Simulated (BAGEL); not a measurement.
# B3LYP/6-31G(d) (density fitting with cc-pvqz-jkfit, spherical functions) run of C6H12 (methylcyclopentane)

What is the energy change on altering one bond length of C6H12 (methylcyclopentane) at B3LYP/6-31G* (density fitting with cc-pvqz-jkfit, spherical functions)? 

The results are computed with BAGEL 1.2.2.

4 further runs of the same task are left out: 3 that didn't finish, 1 set aside as unsound or not needed.

**1. Starting point**

C6H12: 18 atoms, total charge 0, spin state singlet. As SMILES, `CC1CCCC1`. Geometry: relaxed at PBE0-D4/def2-TZVP. This is one conformer, not always the lowest.

Some bond lengths: C1–C2 1.514 Å, C2–C3 1.526 Å, C3–C4 1.532 Å, C4–C5 1.547 Å, C2–C6 1.526 Å, C5–C6 1.532 Å, C1–H7 1.095 Å, C1–H8 1.093 Å, C1–H9 1.093 Å, C2–H10 1.099 Å, C3–H11 1.097 Å, C3–H12 1.093 Å, C4–H13 1.093 Å, C4–H14 1.092 Å, C5–H15 1.093 Å, C5–H16 1.092 Å. Some angles: C1–C2–C3 114.7°, C1–C2–C6 114.6°, C3–C2–C6 101.9°, C2–C3–C4 104.7°, C3–C4–C5 105.6°, C4–C5–C6 105.6°, C2–C6–C5 104.8°, C1–C2–H10 109.0°, C3–C2–H10 108.1°, C6–C2–H10 108.1°.

**2. A single-point energy at B3LYP/6-31G(d) (density fitting with cc-pvqz-jkfit, spherical functions)**

File input.json:

```json
{ "bagel": [

{
  "title": "molecule",
  "basis": "6-31gs.json",
  "df_basis": "cc-pvqz-jkfit",
  "angstrom": true,
  "geometry": [
    { "atom": "C", "xyz": [       1.205820,      -1.782710,       0.205580 ] },
    { "atom": "C", "xyz": [       0.653600,      -0.373720,       0.264760 ] },
    { "atom": "C", "xyz": [       0.403000,       0.269490,      -1.096340 ] },
    { "atom": "C", "xyz": [      -0.490040,       1.477080,      -0.795690 ] },
    { "atom": "C", "xyz": [      -1.228180,       1.130880,       0.519190 ] },
    { "atom": "C", "xyz": [      -0.716550,      -0.254930,       0.926780 ] },
    { "atom": "H", "xyz": [       0.522920,      -2.439790,      -0.342380 ] },
    { "atom": "H", "xyz": [       2.174220,      -1.813190,      -0.300730 ] },
    { "atom": "H", "xyz": [       1.340610,      -2.203190,       1.205640 ] },
    { "atom": "H", "xyz": [       1.357520,       0.263110,       0.818890 ] },
    { "atom": "H", "xyz": [      -0.129480,      -0.450460,      -1.729510 ] },
    { "atom": "H", "xyz": [       1.323880,       0.537670,      -1.620070 ] },
    { "atom": "H", "xyz": [       0.118950,       2.374720,      -0.662600 ] },
    { "atom": "H", "xyz": [      -1.179770,       1.688420,      -1.615150 ] },
    { "atom": "H", "xyz": [      -0.991360,       1.866510,       1.291780 ] },
    { "atom": "H", "xyz": [      -2.313350,       1.144350,       0.400200 ] },
    { "atom": "H", "xyz": [      -0.682870,      -0.397360,       2.009730 ] },
    { "atom": "H", "xyz": [      -1.368930,      -1.036890,       0.519920 ] }
  ]
},

{ "title": "ks", "xc_func": "b3lyp" },

{ "title": "print", "file": "orbitals.molden", "orbitals": true }

]}
```

The basis set 6-31G* is read from a file made from the Basis Set Exchange's data (not shown).

Run with:

```sh
$ BAGEL_NUM_THREADS=1 BAGEL input.json > input.out
```

What it wrote:

```text
* using 1 threads per process

  ===============================================================
  ===============================================================

  *** Geometry ***

  { "atom" : "C", "xyz" : [      2.278670,     -3.368834,      0.388490 ] },
  { "atom" : "C", "xyz" : [      1.235125,     -0.706228,      0.500324 ] },
  { "atom" : "C", "xyz" : [      0.761560,      0.509262,     -2.071782 ] },
  { "atom" : "C", "xyz" : [     -0.926041,      2.791277,     -1.503636 ] },
  { "atom" : "C", "xyz" : [     -2.320924,      2.137053,      0.981127 ] },
  { "atom" : "C", "xyz" : [     -1.354083,     -0.481748,      1.751360 ] },
[... 10 lines of this table left out ...]
  { "atom" : "H", "xyz" : [     -1.290437,     -0.750902,      3.797839 ] },
  { "atom" : "H", "xyz" : [     -2.586903,     -1.959438,      0.982506 ] },

  Number of auxiliary basis functions:     1248

  Since a DF basis is specified, we compute 2- and 3-index integrals:
    o Being stored without compression. Storage requirement is 0.116 GB

  Number of basis functions:      108
  Number of electrons      :       48

    * METHOD: MOLECULE                             2.58

  *** Kohn-Sham DFT ***

    * Removing 40998 points whose weight is below 1.00e-10
    * Grid points: 227310

  === Nuclear Repulsion ===
   254.0673730286

       - DIIS with orbital gradients will be used.

  === KS iteration (b3lyp / 6-31gs.json) ===
      0       -176.03740873          0.16222985           1.20
      1       -131.48183538          0.19093915           1.19
      2       -132.88057060          0.18117890           1.19
      3       -215.90845924          0.11889988           1.18
      4       -220.33235655          0.10803343           1.19
      5       -235.28759070          0.02623321           1.20
[... 11 lines of this table left out ...]
     17       -235.86777787          0.00000002           1.19
     18       -235.86777787          0.00000001           1.20
    * SCF iteration converged.

    * Permanent dipole moment:
           (   -0.013982,    -0.024053,    -0.014126) a.u.

    * METHOD: KS                                  25.26

    * METHOD: PRINT                                0.03

  ===============================================================
```

Wall time 28 s (1 thread of Arm Neoverse V1, shared host); peak memory 1.1 GiB.

**3. The distorted shape, same level**

File input.json:

```json
{ "bagel" : [

{
  "title" : "molecule",
  "basis" : "6-31gs.json",
  "df_basis" : "cc-pvqz-jkfit",
  "angstrom" : true,
  "geometry" : [
    { "atom" : "C", "xyz" : [    1.097984,   -1.446312,   -0.594500 ] },
    { "atom" : "C", "xyz" : [    0.545764,   -0.037322,   -0.535320 ] },
    { "atom" : "C", "xyz" : [    0.295164,    0.605888,   -1.896420 ] },
    { "atom" : "C", "xyz" : [   -0.597876,    1.813478,   -1.595770 ] },
    { "atom" : "C", "xyz" : [   -1.336016,    1.467278,   -0.280890 ] },
    { "atom" : "C", "xyz" : [   -0.824386,    0.081468,    0.126700 ] },
    { "atom" : "H", "xyz" : [    0.415084,   -2.103392,   -1.142460 ] },
    { "atom" : "H", "xyz" : [    2.066384,   -1.476792,   -1.100810 ] },
    { "atom" : "H", "xyz" : [    1.340610,   -2.203190,    1.205640 ] },
    { "atom" : "H", "xyz" : [    1.249684,    0.599508,    0.018810 ] },
    { "atom" : "H", "xyz" : [   -0.237316,   -0.114062,   -2.529590 ] },
    { "atom" : "H", "xyz" : [    1.216044,    0.874068,   -2.420150 ] },
    { "atom" : "H", "xyz" : [    0.011114,    2.711118,   -1.462680 ] },
    { "atom" : "H", "xyz" : [   -1.287606,    2.024818,   -2.415230 ] },
    { "atom" : "H", "xyz" : [   -1.099196,    2.202908,    0.491700 ] },
    { "atom" : "H", "xyz" : [   -2.421186,    1.480748,   -0.399880 ] },
    { "atom" : "H", "xyz" : [   -0.790706,   -0.060962,    1.209650 ] },
    { "atom" : "H", "xyz" : [   -1.476766,   -0.700492,   -0.280160 ] }
  ]
},
{ "title" : "ks", "xc_func" : "b3lyp" },
{ "title" : "print", "file" : "orbitals.molden", "orbitals" : true }

]}
```

The basis set 6-31G* is read from a file made from the Basis Set Exchange's data (not shown).

Run with:

```sh
$ BAGEL_NUM_THREADS=1 BAGEL input.json > input.out
```

What it wrote:

```text
* using 1 threads per process

  ===============================================================
  ===============================================================

  *** Geometry ***

  { "atom" : "C", "xyz" : [      2.074889,     -2.733134,     -1.123442 ] },
  { "atom" : "C", "xyz" : [      1.031344,     -0.070528,     -1.011608 ] },
  { "atom" : "C", "xyz" : [      0.557779,      1.144962,     -3.583714 ] },
  { "atom" : "C", "xyz" : [     -1.129822,      3.426977,     -3.015568 ] },
  { "atom" : "C", "xyz" : [     -2.524704,      2.772754,     -0.530805 ] },
  { "atom" : "C", "xyz" : [     -1.557864,      0.153952,      0.239428 ] },
[... 10 lines of this table left out ...]
  { "atom" : "H", "xyz" : [     -1.494218,     -0.115201,      2.285907 ] },
  { "atom" : "H", "xyz" : [     -2.790683,     -1.323738,     -0.529426 ] },

  Number of auxiliary basis functions:     1248

  Since a DF basis is specified, we compute 2- and 3-index integrals:
    o Being stored without compression. Storage requirement is 0.116 GB

  Number of basis functions:      108
  Number of electrons      :       48

    * METHOD: MOLECULE                             2.58

  *** Kohn-Sham DFT ***

    * Removing 40055 points whose weight is below 1.00e-10
    * Grid points: 228253

  === Nuclear Repulsion ===
   251.5631055661

       - DIIS with orbital gradients will be used.

  === KS iteration (b3lyp / 6-31gs.json) ===
      0       -176.41603231          0.16059015           1.22
      1       -130.85656354          0.15386576           1.22
      2       -134.36384847          0.18177613           1.23
      3       -216.50063179          0.09275966           1.21
      4       -223.96373002          0.09451519           1.22
      5       -219.09253959          0.10575466           1.22
[... 13 lines of this table left out ...]
     19       -235.74584862          0.00000006           1.26
     20       -235.74584862          0.00000001           1.25
    * SCF iteration converged.

    * Permanent dipole moment:
           (    0.135922,    -0.368248,     0.449775) a.u.

    * METHOD: KS                                  28.58

    * METHOD: PRINT                                0.03

  ===============================================================
```

Wall time 32 s (1 thread of Arm Neoverse V1, shared host); peak memory 1.1 GiB.

**4. Outcome**

Level: B3LYP/6-31G* (density fitting with cc-pvqz-jkfit, spherical functions).

| quantity | value |
| --- | --- |
| first shape: total energy | -235.86778 Eh |
| first shape: dipole moment | 0.08 D |
| first shape: HOMO energy | -8.29 eV |
| first shape: LUMO energy | 2.30 eV |
| first shape: HOMO–LUMO gap | 10.59 eV |
| distorted shape: total energy | -235.74585 Eh |
| distorted shape: dipole moment | 1.52 D |
| distorted shape: HOMO energy | -7.08 eV |
| distorted shape: LUMO energy | -1.28 eV |
| distorted shape: HOMO–LUMO gap | 5.80 eV |
| energy change with the C1–H9 bond stretched from 1.093 to 1.968 Å | 3.318 eV |

What this shows: With the C1–H9 bond stretched from 1.093 to 1.968 Å the energy rises by 3.32 eV (320 kJ/mol). The first shape isn't relaxed at this level, so the change isn't measured from a minimum. A restricted reference can't describe the breaking bond well at this length.
